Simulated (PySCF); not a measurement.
# isobutyraldehyde, C4H8O

Molfile (atoms numbered from 1):
```
C4H8O
     RDKit          3D

 13 12  0  0  0  0  0  0  0  0999 V2000
    1.3621   -0.4280    0.0811 C   0  0  0  0  0  0  0  0  0  0  0  0
    0.0418    0.2136   -0.3342 C   0  0  0  0  0  0  0  0  0  0  0  0
   -1.1348   -0.7252   -0.0852 C   0  0  0  0  0  0  0  0  0  0  0  0
   -0.1639    1.4755    0.4577 C   0  0  0  0  0  0  0  0  0  0  0  0
   -0.2809    2.5779    0.0002 O   0  0  0  0  0  0  0  0  0  0  0  0
    1.5147   -1.3642   -0.4596 H   0  0  0  0  0  0  0  0  0  0  0  0
    1.3662   -0.6591    1.1502 H   0  0  0  0  0  0  0  0  0  0  0  0
    2.2094    0.2280   -0.1278 H   0  0  0  0  0  0  0  0  0  0  0  0
    0.0776    0.4985   -1.3886 H   0  0  0  0  0  0  0  0  0  0  0  0
   -0.9886   -1.6653   -0.6208 H   0  0  0  0  0  0  0  0  0  0  0  0
   -2.0763   -0.2851   -0.4196 H   0  0  0  0  0  0  0  0  0  0  0  0
   -1.2286   -0.9616    0.9787 H   0  0  0  0  0  0  0  0  0  0  0  0
   -0.2047    1.3143    1.5609 H   0  0  0  0  0  0  0  0  0  0  0  0
  1  2  1  0
  2  3  1  0
  2  4  1  0
  4  5  2  0
  1  6  1  0
  1  7  1  0
  1  8  1  0
  2  9  1  0
  3 10  1  0
  3 11  1  0
  3 12  1  0
  4 13  1  0
M  END
```

Method used: PySCF, quadratic response CAM-B3LYP/def2-TZVPD first hyperpolarisability, Taylor convention, gas phase. Geometry: PBE0-D3(BJ)/def2-TZVP.

(1) What is the first hyperpolarisability, and how does it disperse?

(2) Which lowest excitations, dipole and polarisabilities go with it?

Answers

(1) In au, Taylor convention; the vector part is βᵢ = ⅓ Σⱼ (βᵢⱼⱼ + βⱼᵢⱼ + βⱼⱼᵢ); β∥ is 3/5 of the vector part along the dipole, the dipole points from − to +:
```tsv
process	λ (nm)	β vector norm	β∥	β HRS	depolarisation ratio
static β(0;0,0)	∞	102.6	-50.0	38.8	7.28
second harmonic β(−2ω;ω,ω)	1907	105.5	-51.2	40.0	7.25
Pockels β(−ω;ω,0)	1907	103.5	-50.4	–	–
second harmonic β(−2ω;ω,ω)	1064	112.5	-54.1	42.7	7.18
Pockels β(−ω;ω,0)	1064	105.7	-51.3	–	–
```

(2) S1 4.30 eV (f = 0.000); S2 6.97 eV (f = 0.006); S3 7.46 eV (f = 0.065); dipole 3.05 D; isotropic α 53.6 au static, 53.8 au at 1907 nm, 54.0 au at 1064 nm, 54.1 au at 953.5 nm, 55.2 au at 532 nm.

The PySCF run behind this (13 atoms in its input) needed 17 s of wall time on one thread of AMD EPYC 9R45, with a peak memory of 0.9 GiB. The host was shared with other jobs.
